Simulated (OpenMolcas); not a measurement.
# C3H8O2 (dimethoxymethane): levels of theory compared

Aim: a comparison of 3 runs (MP2/ANO-L-MB, MP2/ANO-L-VDZ, MP2/ANO-L-VDZP) of C3H8O2 (dimethoxymethane). 

Program for the calculation: OpenMolcas 26.06.

## (1) The molecule

C3H8O2 has 13 atoms, charge 0, and is taken as a singlet. As SMILES, `COCOC`. The coordinates come from a PBE0-D4/def2-TZVP relaxation. This is one conformer, not always the lowest.

Bond lengths: C1–O2 1.409 Å, O2–C3 1.392 Å, C3–O4 1.392 Å, O4–C5 1.409 Å, C1–H6 1.090 Å, C1–H7 1.098 Å, C1–H8 1.095 Å, C3–H9 1.098 Å, C3–H10 1.098 Å, C5–H11 1.090 Å, C5–H12 1.098 Å, C5–H13 1.095 Å. Some angles: C1–O2–C3 113.2°, O2–C3–O4 113.9°, C3–O4–C5 113.2°, O2–C1–H6 107.2°, O2–C1–H7 110.9°, O2–C1–H8 111.8°, O2–C3–H9 110.9°, O2–C3–H10 105.4°, O4–C3–H9 105.4°, O4–C3–H10 110.9°.

## (2) Energy and gradient at MP2/ANO-L-MB (run 1)

File job.inp:

```
>>> EXPORT MOLCAS_PRINT=2
&GATEWAY
Coord
13
angstrom
C       -1.024400      -0.789300       1.349800
O        0.262200      -0.255300       1.139700
C        0.811400      -0.614800      -0.087400
O        0.154100      -0.062300      -1.182600
C        0.296400       1.336700      -1.267600
H       -1.339600      -0.485400       2.347600
H       -1.007500      -1.886200       1.298200
H       -1.743500      -0.416400       0.613700
H        0.761800      -1.701400      -0.234500
H        1.856200      -0.280600      -0.049300
H       -0.214200       1.657300      -2.175200
H        1.355300       1.620400      -1.333200
H       -0.147600       1.842600      -0.404500
Basis=ANO-L-MB
Group=NoSym
&SEWARD
&SCF
PrOrbitals=0
&MBPT2
Frozen=5
Grdt
&ALASKA
```

Launch:

```
$ export MOLCAS_MEM=1860
$ pymolcas job.inp > job.log
```

What it wrote:

```text
--- Start Module: gateway ---
[...]
--- Stop Module: gateway /rc=_RC_ALL_IS_WELL_ ---
[...]
      Basis functions           33
[...]
       Convergence after   9 Iterations
[...]
::    Total SCF energy                               -267.4850024755
[...]
      Total spin, S                                     0.0000000000
[...]
      Total electronic charge=   42.000000
      Total            charge=   -0.000000
[...]
--- Start Module: mbpt2 ---
[...]
WARNING!
Default frozen orbitals as non valence orbitals is overwritten by user input.
Default values:   5
[...]
       Reference weight ( Cref**2 )         =        0.92195
::    Total MBPT2 energy                             -267.6945303715
[...]
      Dipole Moment (debye):
      Origin of the operator (angstrom)=    0.0944   -0.0728   -0.0090
                   X= -6.5853E-02               Y=  4.9616E-02               Z=  7.2797E-03           Total=  8.2773E-02
      Quadrupole Moment (debye*angstrom):
[...]
      Total MBPT2 calculations                           0.14      0.19
--- Stop Module: mbpt2 /rc=_RC_ALL_IS_WELL_ ---
--- Start Module: alaska ---
[...]
--- Stop Module: alaska /rc=_RC_ALL_IS_WELL_ ---
[...]
```

Wall time 17 s (1 thread of Arm Neoverse V1, shared host); peak memory 0.37 GiB.

## (3) Energy and gradient at MP2/ANO-L-VDZ (run 2)

File job.inp:

```
* C3H8O2 MP2

&gateway
 coord
 13
 angstrom
 C       -1.024400      -0.789300       1.349800
 O        0.262200      -0.255300       1.139700
 C        0.811400      -0.614800      -0.087400
 O        0.154100      -0.062300      -1.182600
 C        0.296400       1.336700      -1.267600
 H       -1.339600      -0.485400       2.347600
 H       -1.007500      -1.886200       1.298200
 H       -1.743500      -0.416400       0.613700
 H        0.761800      -1.701400      -0.234500
 H        1.856200      -0.280600      -0.049300
 H       -0.214200       1.657300      -2.175200
 H        1.355300       1.620400      -1.333200
 H       -0.147600       1.842600      -0.404500
 basis=ANO-L-VDZ
 group=NoSym

&seward

&scf
 prorbitals=0

&mbpt2
 frozen=5
 grdt

&alaska
```

Launch:

```
$ export MOLCAS_MEM=1860
$ pymolcas job.inp > job.log
```

What it wrote:

```text
--- Start Module: gateway ---
[...]
--- Stop Module: gateway /rc=_RC_ALL_IS_WELL_ ---
[...]
      Basis functions           61
[...]
       Convergence after  10 Iterations
[...]
::    Total SCF energy                               -267.8867112803
[...]
      Total spin, S                                     0.0000000000
[...]
      Total electronic charge=   42.000000
      Total            charge=   -0.000000
[...]
--- Start Module: mbpt2 ---
[...]
WARNING!
Default frozen orbitals as non valence orbitals is overwritten by user input.
Default values:   5
[...]
       Reference weight ( Cref**2 )         =        0.85020
::    Total MBPT2 energy                             -268.3783285682
[...]
      Dipole Moment (debye):
      Origin of the operator (angstrom)=    0.0944   -0.0728   -0.0090
                   X= -2.9583E-01               Y=  2.2369E-01               Z=  3.2412E-02           Total=  3.7229E-01
      Quadrupole Moment (debye*angstrom):
[...]
      Total MBPT2 calculations                           0.96      1.25
--- Stop Module: mbpt2 /rc=_RC_ALL_IS_WELL_ ---
[...]
--- Start Module: alaska ---
[...]
--- Stop Module: alaska /rc=_RC_ALL_IS_WELL_ ---
[...]
```

Run time: 21 s. Hardware: 1 thread of Arm Neoverse V1, shared host; peak memory 0.4 GiB.

## (4) Energy and gradient at MP2/ANO-L-VDZP (run 3)

File job.inp:

```
* C3H8O2 MP2
&GATEWAY
Coord
13
angstrom
C       -1.024400      -0.789300       1.349800
O        0.262200      -0.255300       1.139700
C        0.811400      -0.614800      -0.087400
O        0.154100      -0.062300      -1.182600
C        0.296400       1.336700      -1.267600
H       -1.339600      -0.485400       2.347600
H       -1.007500      -1.886200       1.298200
H       -1.743500      -0.416400       0.613700
H        0.761800      -1.701400      -0.234500
H        1.856200      -0.280600      -0.049300
H       -0.214200       1.657300      -2.175200
H        1.355300       1.620400      -1.333200
H       -0.147600       1.842600      -0.404500
Basis=ANO-L-VDZP
Group=NoSym
&SEWARD
&SCF
PrOrbitals=0
&MBPT2
Frozen=5
Grdt
&ALASKA
```

Launch:

```
$ export MOLCAS_MEM=1860
$ pymolcas job.inp > job.log
```

What it wrote:

```text
--- Start Module: gateway ---
[...]
--- Stop Module: gateway /rc=_RC_ALL_IS_WELL_ ---
[...]
      Basis functions          110
[...]
       Convergence after  11 Iterations
[...]
::    Total SCF energy                               -268.0431189851
[...]
      Total spin, S                                     0.0000000000
[...]
      Total electronic charge=   42.000000
      Total            charge=   -0.000000
[...]
--- Start Module: mbpt2 ---
[...]
WARNING!
Default frozen orbitals as non valence orbitals is overwritten by user input.
Default values:   5
[...]
       Reference weight ( Cref**2 )         =        0.80230
::    Total MBPT2 energy                             -268.8513988741
[...]
      Dipole Moment (debye):
      Origin of the operator (angstrom)=    0.0944   -0.0728   -0.0090
                   X= -2.2330E-01               Y=  1.6884E-01               Z=  2.4502E-02           Total=  2.8102E-01
      Quadrupole Moment (debye*angstrom):
[...]
      Total MBPT2 calculations                          12.95     15.21
--- Stop Module: mbpt2 /rc=_RC_ALL_IS_WELL_ ---
[...]
--- Start Module: alaska ---
[...]
--- Stop Module: alaska /rc=_RC_ALL_IS_WELL_ ---
[...]
```

It took 3.1 min on 1 thread of Arm Neoverse V1, shared host; peak memory 1.2 GiB.

## (5) The series

```
run           level  energy (Eh)  dipole moment (D) of the reference  HOMO energy (eV)  LUMO energy (eV)  wall time
  1    MP2/ANO-L-MB  -267.694530                                0.07            -13.48              9.02       17 s
  2   MP2/ANO-L-VDZ  -268.378329                                0.31            -12.29              2.69       21 s
  3  MP2/ANO-L-VDZP  -268.851399                                0.23            -12.14              2.72    3.1 min
```

## (6) Summary of results

| quantity | value |
| --- | --- |
| run 3: total energy | -268.85140 Eh |
| run 3: dipole moment (mean-field density) | 0.23 D |
| run 3: HOMO energy (Hartree–Fock orbitals) | -12.14 eV |
| run 3: LUMO energy (Hartree–Fock orbitals) | 2.72 eV |
| run 3: HOMO–LUMO gap (Hartree–Fock orbitals) | 14.86 eV |
| run 3: correlation energy (5 core orbitals frozen) | -808.3 mEh |
| run 3: largest force on an atom | 0.859 eV/Å |

In run 1 the basis is minimal, so the values are rough. All runs together took 3.8 min, the longest 3.1 min.
